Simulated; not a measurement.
Computed against measured: atomisation enthalpy at 298 K

10 molecules with nitrogen; the atomisation enthalpy at 298 K in kJ/mol, computed less measured. Shapes, held fixed at every level: PBE0-D4/def2-TZVP. Flexible molecules stand in one conformer, not always the lowest. Thermal terms are harmonic and unscaled (PBE0-D4/def2-TZVP); the spin-orbit lowering of the free atoms is taken from their spectra. Programs: an electronic-structure code. Measured values: Active Thermochemical Tables, CRC Handbook of Chemistry and Physics.

Levels: A = HF/def2-TZVPP; B = SPW92/def2-TZVPP; C = CCSD(T)/def2-TZVPP.

```tsv
molecule	from tabulated heats	A	B	C
HCN (hydrogen cyanide)	1278	-478	+197	-50
HNO3 (peroxynitrous acid)	1451	-1048	+569	-89
C2H3N (acetonitrile)	2486	-765	+373	-77
C3H2N2 (malononitrile)	3266	-1142	+576	-113
CH5N (methylamine)	2300	-697	+325	-64
C4H7N (isobutyronitrile)	4843	-1366	+692	-136
C5H7N (3-methylpyrrole)	5513	-1594	+899	-172
C4H9N (cyclobutylamine)	5261	-1498	+794	-143
C4H11N (SMILES CC(C)(C)N)	5859	-1602	+821	-145
C4H11N (diethylamine)	5810	-1590	+822	-148
```

Problem. Which level does best on this set, which worst, and which err to one side?

Solution. 
```csv
level,kind,mean error,mean absolute error,worst case
HF/def2-TZVPP,Hartree–Fock,-1178.0,1178.0,C4H11N (tert-butylamine)
SPW92/def2-TZVPP,LDA,+606.8,606.8,C5H7N
CCSD(T)/def2-TZVPP,coupled cluster or CI,-113.7,113.7,C5H7N
```

On this set CCSD(T)/def2-TZVPP has the smallest mean absolute error and HF/def2-TZVPP the largest. HF/def2-TZVPP is too low in 10 of 10; SPW92/def2-TZVPP is too high in 10 of 10; CCSD(T)/def2-TZVPP is too low in 10 of 10. For HF/def2-TZVPP and SPW92/def2-TZVPP and CCSD(T)/def2-TZVPP the error grows with the size of the molecule. Hartree–Fock lacks correlation and underbinds. Correlated wave functions converge slowly with the basis. T1 is large for HNO3 (0.025), so single-reference values are less sure there. The set is small.

Time and hardware: 30 timed runs behind this (inputs of 3 to 16 atoms) took 0.2 s to 18 min of wall time each (median 8.8 s), on 2 to 4 threads of various Arm Neoverse and Intel Xeon processors (where recorded). For example: CCSD(T)/def2-TZVPP single point (10 runs), 0.6 s to 18 min each; PBE0-D4/def2-TZVP vibrational analysis (10 runs), 3.6 s to 5.1 min each. Launch command of the longest: `dft run in.yaml --threads 4 --pin off --events-out ev --progress --plain --max-ram 10444MiB`. Each time covers all that its run computed. Some hosts were shared with other jobs. The program was a development build.
